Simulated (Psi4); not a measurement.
**Si2NH6 (SMILES [SiH2]N[SiH3]) at UB2PLYP/cc-pVDZ (density fitting for correlation)**

Aim: the vertical doublet–quartet gap of Si2NH6 at UB2PLYP/cc-pVDZ (density fitting for correlation), from 2 runs. 

Program for the calculation: Psi4 1.11.

3 further runs of the same task are left out: 3 set aside as unsound or not needed. Runs told in other sessions of the task aren't counted.

### 1 Starting point

Si2NH6 has 9 atoms, charge 0, and is taken as a doublet. SMILES: `[SiH2]N[SiH3]`. The shape is that of a PBE0-D4/def2-TZVP optimisation. This is one conformer, not always the lowest.

Bond lengths: Si1–N2 1.730 Å, N2–Si3 1.731 Å, Si1–H4 1.491 Å, Si1–H5 1.494 Å, N2–H6 1.011 Å, Si3–H7 1.488 Å, Si3–H8 1.483 Å, Si3–H9 1.488 Å. Some angles: Si1–N2–Si3 128.1°, Si1–N2–H6 115.1°, Si3–N2–H6 116.2°, N2–Si1–H4 107.7°, N2–Si1–H5 108.7°, N2–Si3–H7 111.1°, N2–Si3–H8 107.0°, N2–Si3–H9 112.0°, H4–Si1–H5 110.7°, H7–Si3–H8 109.8°.

### 2 The energy at UB2PLYP/cc-pVDZ (density fitting for correlation)

The input, h6nsi2.json:

```json
{
 "schema_name": "qcschema_input",
 "schema_version": 1,
 "molecule": {
  "schema_name": "qcschema_molecule",
  "schema_version": 2,
  "symbols": ["Si", "N", "Si", "H", "H", "H", "H", "H", "H"],
  "geometry": [-2.2693721, 1.74856358, -1.79221626, 0.37208707, 1.18259061, 0.0476211, 1.15594547, -1.55052029, 1.66333693, -3.05474228, -0.70297812, -2.93757926, -1.59285015, 3.61580197, -3.80005026, 1.44393973, 2.71988281, 0.41989714, 3.74657101, -2.4122354, 0.99286211, -0.71469442, -3.5024184, 0.92313121, 1.08016745, -1.18618109, 4.45106091],
  "molecular_charge": 0,
  "molecular_multiplicity": 2,
  "fix_symmetry": "c1"
 },
 "driver": "energy",
 "model": {
  "method": "b2plyp",
  "basis": "cc-pVDZ"
 },
 "keywords": {
  "reference": "uks",
  "puream": true,
  "e_convergence": 1e-09,
  "d_convergence": 1e-08,
  "scf_type": "pk",
  "dft_radial_points": 99,
  "dft_spherical_points": 590,
  "num_frozen_docc": 11,
  "maxiter": 100
 }
}
```

On the command line:

```console
$ psi4 --qcschema h6nsi2.json -n 1 --memory 2200MB
```

stdout:

```text
[...]
  Running in c1 symmetry.
[...]
  Nuclear repulsion =  147.533691585617134
[...]
  Multiplicity = 2
[...]
  Nalpha       = 21
  Nbeta        = 20
[...]
    Number of basis functions: 80
[...]
   @UKS iter   1:  -636.72612532120343   -4.39699e-01   7.09705e-03 ADIIS/DIIS
[...]
   @UKS iter  12:  -636.87607718037077   -1.02318e-11   6.67386e-09 DIIS
[...]
   @S^2 Observed:                7.533211642E-01
[...]
    Orbital Energies [Eh]
    ---------------------
    Alpha Occupied:
       1A    -67.262773     2A    -67.258012     3A    -14.834334
       4A     -5.651440     5A     -5.647138     6A     -3.905809
       7A     -3.904848     8A     -3.904450     9A     -3.903872
      10A     -3.899372    11A     -3.898349    12A     -0.977429
      13A     -0.633732    14A     -0.611060    15A     -0.511085
      16A     -0.447274    17A     -0.427547    18A     -0.406064
      19A     -0.393873    20A     -0.356010    21A     -0.233890
    Alpha Virtual:
      22A      0.058267    23A      0.101653    24A      0.113621
      25A      0.124530    26A      0.135232    27A      0.147357
[...]
  @UKS Final Energy:  -636.87607718037077
   => Energetics <=
    Nuclear Repulsion Energy =            147.5336915856171345
    One-Electron Energy =               -1173.6203740205164650
    Two-Electron Energy =                 413.5705412002830599
    DFT Exchange-Correlation Energy =     -24.3599359457545219
    Empirical Dispersion Energy =           0.0000000000000000
    VV10 Nonlocal Energy =                  0.0000000000000000
    Total Energy =                       -636.8760771803707712
  UHF NO Occupations:
  HONO-2 :   19  A 1.9997377
  HONO-1 :   20  A 1.9987290
[...]
 Multipole Moments:
 ------------------------------------------------------------------------------------
     Multipole            Electronic (a.u.)      Nuclear  (a.u.)        Total (a.u.)
 ------------------------------------------------------------------------------------
 L = 1.  Multiply by 2.5417464519 to convert [e a0] to [Debye]
 Dipole X            :         -1.1647175            1.4243407            0.2596231
 Dipole Y            :          1.7873552           -1.5412695            0.2460857
 Dipole Z            :          0.0369592            0.1368717            0.1738310
 Magnitude           :                                                    0.3977179
[...]
```

The result, in JSON:

```text
{
 "driver": "energy",
 "model": {
  "method": "b2plyp",
  "basis": "cc-pVDZ"
 },
 "success": true,
 "return_result": -636.9962152742858,
 "properties": {
  "calcinfo_nbasis": 80,
  "calcinfo_nmo": 80,
  "calcinfo_nalpha": 21,
  "calcinfo_nbeta": 20,
  "calcinfo_natom": 9,
  "nuclear_repulsion_energy": 147.53369158561713,
  "return_energy": -636.9962152742858,
  "scf_one_electron_energy": -1173.6203740205165,
  "scf_two_electron_energy": 413.57054120028306,
  "scf_xc_energy": -24.359935945754522,
  "scf_dipole_moment": [0.25962312482773187, 0.24608574346127288, 0.17383096414148758],
  "scf_total_energy": -636.8760771803708,
  "scf_iterations": 12
 }
}
```

Wall time 35 s (1 thread of Intel Xeon Platinum 8488C (Sapphire Rapids), shared host); peak memory 1.5 GiB.

### 3 The quartet, same level

The input, h6nsi2.xyz:

```xyz
9
H6NSi2
Si    -1.200900     0.925300    -0.948400
N      0.196900     0.625800     0.025200
Si     0.611700    -0.820500     0.880200
H     -1.616500    -0.372000    -1.554500
H     -0.842900     1.913400    -2.010900
H      0.764100     1.439300     0.222200
H      1.982600    -1.276500     0.525400
H     -0.378200    -1.853400     0.488500
H      0.571600    -0.627700     2.355400
```

The input, run_ase.py:

```python
import numpy as np
from ase.calculators.psi4 import Psi4
from ase.io import read

mol = read('h6nsi2.xyz')
calc = Psi4(atoms=mol, method='b2plyp', basis='cc-pVDZ', memory='2200MB', num_threads=1, charge=0, multiplicity=4, label='calc', reference='uks')
calc.psi4.set_options({'puream': True, 'e_convergence': 1e-09, 'd_convergence': 1e-08, 'scf_type': 'pk', 'dft_radial_points': 99, 'dft_spherical_points': 590, 'num_frozen_docc': 11, 'maxiter': 100})
mol.calc = calc

print(f'energy: {mol.get_potential_energy():.6f} eV')
```

On the command line:

```console
$ python run_ase.py
```

calc.dat:

```text
[...]
  Running in c1 symmetry.
[...]
  Nuclear repulsion =  147.533691464414403
[...]
  Multiplicity = 4
[...]
  Nalpha       = 22
  Nbeta        = 19
[...]
    Number of basis functions: 80
[...]
   @UKS iter   1:  -636.43537863290703   -1.48952e-01   7.06710e-03 ADIIS/DIIS
[...]
   @UKS iter  17:  -636.64032671192592   -1.22782e-11   5.55194e-09 DIIS
[...]
   @S^2 Observed:                3.758308162E+00
[...]
    Orbital Energies [Eh]
    ---------------------
    Alpha Occupied:
       1A    -67.276922     2A    -67.274691     3A    -14.949993
       4A     -5.667894     5A     -5.666107     6A     -3.925385
       7A     -3.921830     8A     -3.921182     9A     -3.918723
      10A     -3.918503    11A     -3.917833    12A     -1.104505
      13A     -0.685908    14A     -0.675486    15A     -0.559352
      16A     -0.544522    17A     -0.498187    18A     -0.420862
      19A     -0.413375    20A     -0.404325    21A     -0.271445
      22A     -0.082781
    Alpha Virtual:
      23A      0.076331    24A      0.080451    25A      0.096433
[...]
  @UKS Final Energy:  -636.64032671192592
   => Energetics <=
    Nuclear Repulsion Energy =            147.5336914644144031
    One-Electron Energy =               -1172.1057294619190543
    Two-Electron Energy =                 412.2591187329093145
    DFT Exchange-Correlation Energy =     -24.3274074473305930
    Empirical Dispersion Energy =           0.0000000000000000
    VV10 Nonlocal Energy =                  0.0000000000000000
    Total Energy =                       -636.6403267119259226
  UHF NO Occupations:
  HONO-2 :   20  A 1.0000000
  HONO-1 :   21  A 1.0000000
[...]
 Multipole Moments:
 ------------------------------------------------------------------------------------
     Multipole            Electronic (a.u.)      Nuclear  (a.u.)        Total (a.u.)
 ------------------------------------------------------------------------------------
 L = 1.  Multiply by 2.5417464519 to convert [e a0] to [Debye]
 Dipole X            :         -1.1148163            1.4243407            0.3095243
 Dipole Y            :          1.6474709           -1.5412695            0.1062014
 Dipole Z            :          0.0442368            0.1368717            0.1811085
 Magnitude           :                                                    0.3740112
[...]
```

On the terminal:

```text
energy: -17326.980198 eV
```

It took 36 s on 1 thread of Intel Xeon Platinum 8488C (Sapphire Rapids), shared host; peak memory 1.5 GiB.

### 4 Results

Level: UB2PLYP/cc-pVDZ (density fitting for correlation), 11 core orbitals frozen.

```
                                                         quantity          value
                                            doublet: total energy  -636.99622 Eh
doublet: HOMO energy (SCF part's orbitals) (highest over α and β)       -6.36 eV
 doublet: LUMO energy (SCF part's orbitals) (lowest over α and β)       -0.55 eV
                                                    doublet: ⟨S²⟩          0.753
                                            quartet: total energy  -636.75478 Eh
quartet: HOMO energy (SCF part's orbitals) (highest over α and β)       -2.25 eV
                                                    quartet: ⟨S²⟩          3.758
                 vertical energy of the quartet above the doublet       6.570 eV
```

**Reading.** At this shape the quartet lies 6.57 eV (634 kJ/mol) above the doublet.
